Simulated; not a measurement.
Input file:

```yaml
crystal:
  periodic: [false, false, false]
  atoms:
    - {symbol: Be, position_ang: [0.000000, 0.000000, -2.659143]}
    - {symbol: Mg, position_ang: [0.000000, 0.000000, -0.074429]}
    - {symbol: H, position_ang: [0.000000, 0.000000, 2.733571]}
basis:
  gaussian: {orbitals: cc-pVDZ, point_charges: [{charge: 1.00, position_ang: [3.174, -0.369, -0.530]}]}
magnetization: {spin_polarized: false, initial_magnetization: 1}
correlation: {method: sc_nevpt2, electrons: all, active_space: {window: {electrons: 5, orbitals: 6}}}
```

```sh
$ dft run in.yaml --threads 1 --pin off --events-out ev --progress --plain --max-ram 2393MiB
```

The program prints:

```
336 factors; integrals over basis functions are off by at most 9.0e-4 eV
mean field evaluation 1: about -5840.2485 eV, gradient 7.5e0 eV
mean field evaluation 2: about -5840.2905 eV, gradient 7.6e0 eV
mean field evaluation 4: about -5841.3653 eV, gradient 1.5e0 eV
mean field evaluation 8: about -5841.5582 eV, gradient 2.0e0 eV
mean field evaluation 16: about -5842.0238 eV, gradient 1.6e-1 eV
mean field evaluation 32: about -5841.3303 eV, gradient 6.7e-1 eV
mean field evaluation 64: about -5841.3496 eV, gradient 3.6e-1 eV
mean field evaluation 96: about -5841.2599 eV, gradient 1.0e0 eV
mean field evaluation 128: about -5841.2620 eV, gradient 1.6e-6 eV
a density is far from that of the atoms, so the factors are made again for it
345 factors; integrals over basis functions are off by at most 8.9e-4 eV
mean field evaluation 160: about -5841.3303 eV, gradient 6.7e-1 eV
mean field evaluation 192: about -5841.3496 eV, gradient 3.6e-1 eV
mean field evaluation 224: about -5841.2599 eV, gradient 1.0e0 eV
mean field evaluation 256: about -5841.2620 eV, gradient 1.5e-6 eV
mean field -5842.02472224 eV, -214.6904486757 hartree, gradient 2.3e-6 eV, S^2 0.750000; 9 other end points of the search recorded, 0 dependent functions left out
reference -5842.02472224 eV, -214.6904486757 hartree; 9, 8 occupied and 28, 29 virtual orbitals, 345 factors
state -5843.39298531 eV, -214.7407314161 hartree
state -5843.39298531 eV, -214.7407314161 hartree; corrected -5844.11454448 eV, -214.7672482266 hartree
Total energy: -5844.11454448 eV, -214.7672482266 hartree
```

Natural occupations: 1.9084 1.7724 0.9975 0.1762 0.0977 0.0478.

Ran on 1 thread of AMD EPYC 7B13, shared host: 2.5 s wall, 0.1 GiB peak host memory.
